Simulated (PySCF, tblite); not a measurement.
# C₄H₄S: protonation, NMR shifts, electronic excitations, part 4 of 4

tblite 0.8.0 and PySCF 2.14.0. Atoms count from 0. Earlier steps stand in the parts before.

### 30 Electronic excitations (C4H5S+, C1=CC[S+]=C1): TDDFT B3LYP/def2-SVPD

What the job is given:

```
{"job": {"kind": "uv", "xc": "B3LYP", "basis": "def2-SVPD", "nstates": 6, "ntriplets": 0}, "charge": 1, "multiplicity": 1}
C      0.521050    -0.878391     0.011389
C     -0.770873    -0.510621     0.258762
C     -1.001570     0.940353     0.228262
S      0.581397     1.725712    -0.140137
C      1.346534     0.249698    -0.219736
H      0.896898    -1.902638    -0.011048
H     -1.588447    -1.208121     0.465123
H     -1.741125     1.241048    -0.540402
H      2.419633     0.208832    -0.438867
H     -1.385405     1.334759     1.190154
```

With the program's defaults for keys left out, this is: TDDFT B3LYP/def2-SVPD, vertical, gas phase, core orbitals frozen in the response.

The log of the run:

```text
coarse grid: 9072 points
cycle   1  E = -553.0408863036  dE =  9.502e-01  |g| = 2.100e-01  |ddm| = 5.046e+00
cycle   2  E = -553.0310462084  dE =  9.840e-03  |g| = 2.796e-01  |ddm| = 1.075e+00
cycle   3  E = -553.0525055340  dE = -2.146e-02  |g| = 6.934e-02  |ddm| = 5.975e-01
cycle   4  E = -553.0536854286  dE = -1.180e-03  |g| = 3.794e-02  |ddm| = 1.906e-01
cycle   5  E = -553.0540617517  dE = -3.763e-04  |g| = 6.252e-03  |ddm| = 5.348e-02
cycle   6  E = -553.0540707896  dE = -9.038e-06  |g| = 2.336e-03  |ddm| = 1.800e-02
final grid: 83440 points
cycle   7  E = -553.1213090840  dE = -1.616e-05  |g| = 6.832e-03  |ddm| = 7.726e-02
cycle   8  E = -553.1212725924  dE =  3.649e-05  |g| = 1.309e-02  |ddm| = 3.260e-02
cycle   9  E = -553.1213221107  dE = -4.952e-05  |g| = 1.236e-03  |ddm| = 2.309e-02
cycle  10  E = -553.1213225619  dE = -4.512e-07  |g| = 1.519e-04  |ddm| = 2.455e-03
cycle  11  E = -553.1213225654  dE = -3.535e-09  |g| = 1.018e-04  |ddm| = 6.289e-04
cycle  12  E = -553.1213225683  dE = -2.873e-09  |g| = 3.842e-05  |ddm| = 2.521e-04
cycle  13  E = -553.1213225687  dE = -3.874e-10  |g| = 1.294e-05  |ddm| = 7.748e-05
converged SCF energy = -553.1213225687

Static polarisability (au): isotropic 56.773, principal 37.544 64.419 68.355

Singlet excitations
state   eV       nm        f      main configurations
  1   4.4660    277.6   0.11266   H->L 0.97
  2   5.6412    219.8   0.00141   H-2->L 0.99
  3   6.1784    200.7   0.07794   H-1->L 0.88, H->L+2 0.09
  4   6.5608    189.0   0.00010   H-3->L 0.98
  5   6.7340    184.1   0.00014   H->L+1 0.89
  6   6.9043    179.6   0.00003   H-4->L 0.71, H-5->L 0.19, H->L+1 0.09
```

Wall time 20 s (1 thread of Arm Neoverse N1, shared host); peak memory 0.67 GiB.

The orbitals next to the gap, with their largest atomic shares:

```
orbital      eV                      atoms
 HOMO−3  -16.62  C0 24 %, C1 20 %, C2 17 %
 HOMO−2  -15.57   S3 59 %, C2 15 %, C4 7 %
 HOMO−1  -15.20  C4 30 %, S3 19 %, C0 18 %
   HOMO  -13.33  S3 37 %, C1 24 %, C0 22 %
   LUMO   -8.67  C4 32 %, C1 23 %, S3 22 %
 LUMO+1   -5.26   S3 58 %, C2 20 %, C4 9 %
 LUMO+2   -5.15  C0 37 %, C1 20 %, C4 16 %
```

With each of the 6 states as a Gaussian band of 0.4 eV half-width at 1/e, the curve within the window shown has maxima at 278 nm (ε 4,600), 201 nm (ε 3,200) L/(mol cm). Beyond the last state computed it falls off for lack of states. The curve at chosen wavelengths:

(nm, ε (L/mol/cm)): (172, 7), (178, 75), (184, 466), (190, 1517), (196, 2779), (202, 3133), (208, 2360), (213, 1450), (219, 642), (225, 246), (231, 115), (237, 151), (243, 381), (249, 894), (255, 1728), (261, 2770), (267, 3760), (273, 4408), (279, 4546), (284, 4275), (290, 3622), (296, 2807), (302, 2012), (308, 1347), (314, 849), (320, 508)

Further results of this job:

| property | computed |
| --- | --- |
| polarisability (Å³) | 8.41 |
| HOMO–LUMO gap (eV) | 4.66 |
| −ε(HOMO) (eV) | 13.33 |

### 31 NMR shifts (C₄H₅S+, C1=C[S+]=CC1): GIAO PBE0/pcSseg-1

What the job is given:

```
{"job": {"kind": "nmr", "xc": "PBE0", "basis": "pcSseg-1", "pop": false}, "charge": 1, "multiplicity": 1}
C      0.472797    -0.897950    -0.192030
C     -0.932624    -0.478526     0.007734
C     -1.088805     0.855529     0.084110
S      0.447902     1.692818    -0.081280
C      1.306504     0.305789    -0.251914
H      0.842607    -1.574903     0.609710
H     -1.757929    -1.190122     0.085044
H     -1.999255     1.440673     0.225921
H      2.392342     0.325200    -0.391747
H      0.620721    -1.509425    -1.109373
```

Method: GIAO PBE0/pcSseg-1 NMR shielding, non-relativistic, gas phase.

The log of the run:

```text
coarse grid: 9072 points
cycle   1  E = -552.8938889893  dE =  1.095e+00  |g| = 2.657e-01  |ddm| = 3.020e+00
cycle   2  E = -552.8726638599  dE =  2.123e-02  |g| = 3.858e-01  |ddm| = 6.442e-01
cycle   3  E = -552.9131356034  dE = -4.047e-02  |g| = 7.716e-02  |ddm| = 4.017e-01
cycle   4  E = -552.9143182025  dE = -1.183e-03  |g| = 3.800e-02  |ddm| = 9.466e-02
cycle   5  E = -552.9146788939  dE = -3.607e-04  |g| = 1.369e-02  |ddm| = 5.188e-02
cycle   6  E = -552.9147302930  dE = -5.140e-05  |g| = 3.063e-03  |ddm| = 1.318e-02
cycle   7  E = -552.9147325752  dE = -2.282e-06  |g| = 1.025e-03  |ddm| = 3.363e-03
final grid: 83440 points
cycle   8  E = -552.9472620821  dE = -1.207e-05  |g| = 8.918e-03  |ddm| = 2.538e-02
cycle   9  E = -552.9472309478  dE =  3.113e-05  |g| = 1.393e-02  |ddm| = 2.048e-02
cycle  10  E = -552.9472814098  dE = -5.046e-05  |g| = 2.025e-03  |ddm| = 1.411e-02
cycle  11  E = -552.9472825826  dE = -1.173e-06  |g| = 2.600e-04  |ddm| = 1.987e-03
cycle  12  E = -552.9472826008  dE = -1.823e-08  |g| = 6.461e-05  |ddm| = 3.371e-04
cycle  13  E = -552.9472826017  dE = -8.531e-10  |g| = 2.651e-05  |ddm| = 6.920e-05
converged SCF energy = -552.9472826017

GIAO shielding tensors (ppm)
atom      isotropic    diamagn.    paramagn.     s11        s22        s33       span
  0 C      119.074     251.777    -132.703     99.444    128.407    129.370     29.925
  1 C       22.485     254.589    -232.104    -86.100      2.246    151.308    237.408
  2 C       38.910     260.039    -221.129    -52.169     49.574    119.323    171.492
  3 S      -10.898    1054.757   -1065.655   -405.993      6.239    367.061    773.054
  4 C      -50.468     262.003    -312.471   -221.265    -78.531    148.391    369.656
  5 H       25.962      26.641      -0.680     20.925     24.282     32.678     11.753
  6 H       22.577      28.595      -6.018     20.333     22.692     24.705      4.372
  7 H       23.050      28.657      -5.607     20.207     23.946     24.996      4.789
  8 H       20.006      27.648      -7.642     15.899     20.092     24.027      8.128
  9 H       25.948      26.380      -0.432     20.910     24.289     32.645     11.734
```

Run time: 13 s. Hardware: 1 thread of Arm Neoverse N1, shared host; peak memory 0.57 GiB.

Shifts follow as δ = σ(reference) − σ, with reference shieldings (ppm) from runs at the same level and on the same kind of geometry: 1H TMS 31.27, 13C TMS 184.4, 33S CS2 496. The references are single molecules in the gas phase. Atoms listed in one row are averaged.

| atoms | environment | σ (ppm) | δ (ppm) |
| --- | --- | --- | --- |
| C4 | carbon bonded to C, S, H | -50.5 | 234.9 |
| C1 | carbon bonded to 2 C, H | 22.5 | 161.9 |
| C2 | carbon bonded to C, S, H | 38.9 | 145.5 |
| C0 | carbon bonded to 2 C, 2 H | 119.1 | 65.3 |
| H8 | hydrogen on a carbon bonded to C, S | 20.01 | 11.26 |
| H6 | hydrogen on a carbon bonded to 2 C | 22.58 | 8.69 |
| H7 | hydrogen on a carbon bonded to C, S | 23.05 | 8.22 |
| H5, H9 | hydrogen on a carbon bonded to 2 C | 25.95 | 5.31 |
| S3 | sulfur bonded to 2 C | -11 | 507 |

Ring of atoms C0, C1, C2, S3, C4: NICS(0) -4.5, NICS(1) -7.8, NICS(1)zz -17.1 ppm (means of both faces).

### 32 Electronic excitations (C4H5S+, C1=C[S+]=CC1): TDDFT B3LYP/def2-SVPD

The job, as its differences from that of step 31:

```diff
@@ -1,2 +1,2 @@
-{"job": {"kind": "nmr", "xc": "PBE0", "basis": "pcSseg-1", "pop": false}, "charge": 1, "multiplicity": 1}
+{"job": {"kind": "uv", "xc": "B3LYP", "basis": "def2-SVPD", "nstates": 6, "ntriplets": 0}, "charge": 1, "multiplicity": 1}
 C      0.472797    -0.897950    -0.192030
```

With the program's defaults for keys left out, this is: TDDFT B3LYP/def2-SVPD, vertical, gas phase, core orbitals frozen in the response.

The log of the run:

```text
coarse grid: 9072 points
cycle   1  E = -553.0167315854  dE =  1.007e+00  |g| = 2.673e-01  |ddm| = 5.234e+00
cycle   2  E = -552.9847686815  dE =  3.196e-02  |g| = 4.214e-01  |ddm| = 1.329e+00
cycle   3  E = -553.0364084151  dE = -5.164e-02  |g| = 7.817e-02  |ddm| = 8.551e-01
cycle   4  E = -553.0375106608  dE = -1.102e-03  |g| = 4.580e-02  |ddm| = 1.853e-01
cycle   5  E = -553.0380816233  dE = -5.710e-04  |g| = 1.485e-02  |ddm| = 1.083e-01
cycle   6  E = -553.0381420755  dE = -6.045e-05  |g| = 4.028e-03  |ddm| = 3.245e-02
cycle   7  E = -553.0381461639  dE = -4.088e-06  |g| = 1.131e-03  |ddm| = 7.841e-03
final grid: 83440 points
cycle   8  E = -553.1056713333  dE = -2.416e-05  |g| = 4.392e-03  |ddm| = 1.230e-01
cycle   9  E = -553.1056658904  dE =  5.443e-06  |g| = 6.292e-03  |ddm| = 1.762e-02
cycle  10  E = -553.1056765743  dE = -1.068e-05  |g| = 5.461e-04  |ddm| = 1.298e-02
cycle  11  E = -553.1056766482  dE = -7.392e-08  |g| = 1.860e-04  |ddm| = 1.074e-03
cycle  12  E = -553.1056766541  dE = -5.962e-09  |g| = 1.059e-04  |ddm| = 5.745e-04
cycle  13  E = -553.1056766575  dE = -3.371e-09  |g| = 2.405e-05  |ddm| = 2.313e-04
cycle  14  E = -553.1056766576  dE = -1.060e-10  |g| = 1.328e-05  |ddm| = 7.096e-05
converged SCF energy = -553.1056766576

Static polarisability (au): isotropic 55.754, principal 37.610 61.894 67.758

Singlet excitations
state   eV       nm        f      main configurations
  1   4.0149    308.8   0.04370   H->L 0.97
  2   5.6616    219.0   0.00140   H-2->L 0.99
  3   6.2341    198.9   0.05072   H-1->L 0.76, H->L+1 0.21
  4   6.6937    185.2   0.00047   H-3->L 0.97
  5   6.7934    182.5   0.00039   H->L+2 0.98
  6   7.1285    173.9   0.00558   H-4->L 0.86, H-5->L 0.12
```

Wall time 20 s (1 thread of Arm Neoverse N1, shared host); peak memory 0.64 GiB.

Frontier orbitals and where they lie:

```
orbital      eV                      atoms
 HOMO−3  -16.64  C1 24 %, C0 22 %, C4 15 %
 HOMO−2  -15.50  S3 53 %, C2 12 %, C0 10 %
 HOMO−1  -15.31  S3 44 %, C2 14 %, C0 14 %
   HOMO  -13.09  C2 31 %, C1 30 %, C4 17 %
   LUMO   -8.59   C4 39 %, S3 30 %, C0 8 %
 LUMO+1   -5.72  C2 35 %, C1 33 %, S3 12 %
 LUMO+2   -5.02  S3 61 %, C2 17 %, C4 10 %
```

With each of the 6 states as a Gaussian band of 0.4 eV half-width at 1/e, the curve within the window shown has maxima at 309 nm (ε 1,800), 199 nm (ε 2,100) L/(mol cm). Beyond the last state computed it falls off for lack of states. The curve at chosen wavelengths:

| nm | ε (L/mol/cm) |
| --- | --- |
| 167 | 131 |
| 175 | 261 |
| 183 | 461 |
| 191 | 1387 |
| 198 | 2058 |
| 206 | 1575 |
| 214 | 670 |
| 222 | 205 |
| 230 | 61 |
| 238 | 19 |
| 245 | 8 |
| 253 | 14 |
| 261 | 60 |
| 269 | 192 |
| 277 | 464 |
| 285 | 870 |
| 292 | 1262 |
| 300 | 1619 |
| 308 | 1768 |
| 316 | 1682 |
| 324 | 1422 |
| 332 | 1086 |
| 339 | 800 |
| 347 | 525 |
| 355 | 323 |
| 363 | 189 |

Further results of this job:

```csv
property,computed
polarisability (Å³),8.26
HOMO–LUMO gap (eV),4.51
−ε(HOMO) (eV),13.09
```

### 33 Spectra of the species

What the job is given:

```
{"job": {"kind": "pa", "geom": {"xc": "PBE0", "basis": "def2-SVP", "d3": "d3bj", "grid": 1}, "hess": 1, "level": {"xc": "wB97X", "basis": "def2-TZVP", "d3": "d3bj", "solvents": ["dichloromethane"]}, "spectra": true}, "charge": 0, "multiplicity": 1}
C      0.532317    -0.842107     0.083869
C     -0.850618    -0.503331     0.119830
C     -1.065115     0.837918    -0.061238
S      0.409623     1.689825    -0.276645
C      1.332847     0.250571    -0.123364
H      0.919405    -1.854627     0.206119
H     -1.655072    -1.223880     0.273577
H     -2.014466     1.371709    -0.079670
H      2.419151     0.285538    -0.195838
```

The log of the run:

```text
nmr c1ccsc1 +0: GIAO PBE0/pcSseg-1 NMR shielding, non-relativistic, gas phase
uv c1ccsc1 +0: TDDFT B3LYP/def2-SVPD, vertical, gas phase, core orbitals frozen in the response
nmr C1=CC[S+]=C1 +1: GIAO PBE0/pcSseg-1 NMR shielding, non-relativistic, gas phase
uv C1=CC[S+]=C1 +1: TDDFT B3LYP/def2-SVPD, vertical, gas phase, core orbitals frozen in the response
nmr C1=C[S+]=CC1 +1: GIAO PBE0/pcSseg-1 NMR shielding, non-relativistic, gas phase
uv C1=C[S+]=CC1 +1: TDDFT B3LYP/def2-SVPD, vertical, gas phase, core orbitals frozen in the response
```

Wall time 94 s (1 thread of Arm Neoverse N1, shared host); peak memory 0.64 GiB.

This step only lists the spectra that were run on the species above.

### 34 What came out

The summary covers parts 1 to 4.

| quantity | value |
| --- | --- |
| strongest single infrared mode (GFN2-xTB) | 3135 cm⁻¹, 29 km/mol |
| zero-point energy (GFN2-xTB) | 40.8 kcal/mol |
| point group | C2v |
| rotational constants (main isotopes) | 8.05, 5.41, 3.23 GHz |
| surface potential, least and greatest | -0.68 V and 1.15 V |
| proton affinity (−ΔH), C2 (wB97X-D3(BJ)/def2-TZVP) | 829.0 kJ/mol |
| proton affinity (−ΔH), C0 (wB97X-D3(BJ)/def2-TZVP) | 796.6 kJ/mol |
| proton affinity (−ΔH), S3 (wB97X-D3(BJ)/def2-TZVP) | 749.4 kJ/mol |
| 13C shifts against TMS (PBE0/pcSseg-1, means over atoms taken as alike) | 132.8, 131.4 ppm |
| 1H shifts against TMS (PBE0/pcSseg-1, means over atoms taken as alike) | 7.19, 7.17 ppm |
| 33S shifts against CS2 (PBE0/pcSseg-1) | 221 ppm |
| lowest singlet (B3LYP/def2-SVPD) | 5.75 eV (215 nm), f = 0.078 |

**Reading.** All 21 modes are real, so the xTB geometry is a minimum. The strongest single mode, at 3135 cm⁻¹, moves mainly H5 and H6. Unscaled tight-binding wavenumbers are off by several per cent, some by more. Its intensities can rank the bands wrongly. Over 2 steps the energy fell by 0.037 eV; of the close pairs, C2–H7 changed most, 1.072 to 1.089 Å (PBE0/def2-SVP). At wB97X-D3(BJ)/def2-TZVP the proton affinity (−ΔH) runs from 749.4 kJ/mol (S3) to 829.0 kJ/mol (C2). At PBE0/pcSseg-1: Shielding is most anisotropic at S3 (span 279 ppm, paramagnetic term -781 ppm). NICS(1)zz of -29 ppm above the planar ring from C0 marks a diatropic (aromatic) ring current. The lowest singlet, at 5.75 eV, is HOMO→LUMO 0.95 and is bright.
